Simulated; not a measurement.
Trial structure: [acetaldehyde]+ (intended: bonds 1 C–C, 4 C–H, 1 C–O), positions of C1 and O3 exchanged.

```xyz
7

C      1.6143    -0.8691     0.0575
C      0.8195     0.0107     0.2231
O     -0.6201    -0.0302    -0.1783
H     -0.8247     0.7891    -0.8651
H     -1.2427     0.1166     0.7024
H     -0.8616    -0.9789    -0.6497
H      1.1154     0.9618     0.7101
```
Charge +1, spin multiplicity 2.

**Question.** Describe the outcome of relaxing it with PBE0-D3(BJ)/def2-TZVP, unrestricted.

**Answer.** After 24 energy evaluations the energy has fallen by 583.3 kJ/mol and it ends as a complex of C2H2 + H2O (closest contact O3···H6 1.6 Å, total charge +1). Against the start: No longer counted as bonds: C2–O3 (1.50 → 3.94 Å), O3–H6 (1.09 → 1.55 Å). Newly counted as bonds: C1–H6 (2.58 → 1.14 Å). The end point (C2v): minimum.

Final geometry:
```xyz
7

C      0.9232     0.0881     0.2840
C      2.1096     0.2036     0.6499
O     -1.6397    -0.1584    -0.5052
H     -1.9977     0.0874    -1.3648
H     -2.3672    -0.5071     0.0208
H     -0.1635    -0.0171    -0.0510
H      3.1354     0.3035     0.9663
```

Another start of this set ends 227.1 kJ/mol lower at this level (the intended structure, bonds 1 C–C, 4 C–H, 1 C–O; Cs). At the end point <S²> = 0.75. Which piece holds the charge and spin is not read from the run. Bonds are judged by distance (1.2 times the sum of covalent radii, 1.32 for bridging hydrogen, 1.5 where pieces are held stiffly; atoms across a flat four-ring of two O, N, S or halogen bridges, and doubly bridged s-block atoms, are not joined).
